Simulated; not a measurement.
Input file:

```yaml
crystal:
  periodic: [false, false, false]
  atoms:
    - {symbol: Ge, position_ang: [0.000000, 0.000000, 1.554600]}
    - {symbol: N, position_ang: [0.000000, 0.000000, -0.182700]}
    - {symbol: O, position_ang: [0.000000, 0.000000, -1.371900]}
basis:
  gaussian: {orbitals: cc-pVDZ}
total_charge: 1
magnetization: {spin_polarized: false, initial_magnetization: 2}
correlation: {method: mp2, electrons: outside_noble_gas}
```

```sh
$ dft run in.yaml --threads 1 --pin off --events-out ev --progress --plain --max-ram 2393MiB
```

Log:

```
594 factors; integrals over basis functions are off by at most 1.4e-3 eV
mean field evaluation 1: about -59976.7064 eV, gradient 3.9e1 eV
mean field evaluation 2: about -59976.7989 eV, gradient 3.8e1 eV
mean field evaluation 4: about -59981.0223 eV, gradient 6.7e0 eV
mean field evaluation 8: about -59981.4013 eV, gradient 1.4e0 eV
mean field evaluation 16: about -59981.4332 eV, gradient 1.1e-6 eV
mean field evaluation 32: about -59981.4329 eV, gradient 1.0e-1 eV
mean field evaluation 64: about -59980.5972 eV, gradient 5.5e0 eV
mean field -59981.43317010 eV, -2204.2770121255 hartree, gradient 8.8e-6 eV, S^2 2.000000; 6 other end points of the search recorded, 0 dependent functions left out
mean field evaluation 96: about -59981.8495 eV, gradient 2.9e-1 eV
16 core orbitals not correlated: weight in the atoms' cores, before any rotation towards them, 0.993 or more for the frozen orbitals, at most 0.003 for the correlated occupied ones
reference -59981.43317010 eV, -2204.2770121255 hartree; 8, 6 occupied and 31, 33 virtual orbitals, 594 factors
second order -10.70936230 eV of doubles, -0.24773369 eV of singles
Total energy: -59992.39026609 eV, -2204.6796779762 hartree
```

Ran on 1 thread of Intel Xeon Platinum 8259CL, shared host: 4.5 s wall, 0.17 GiB peak host memory.
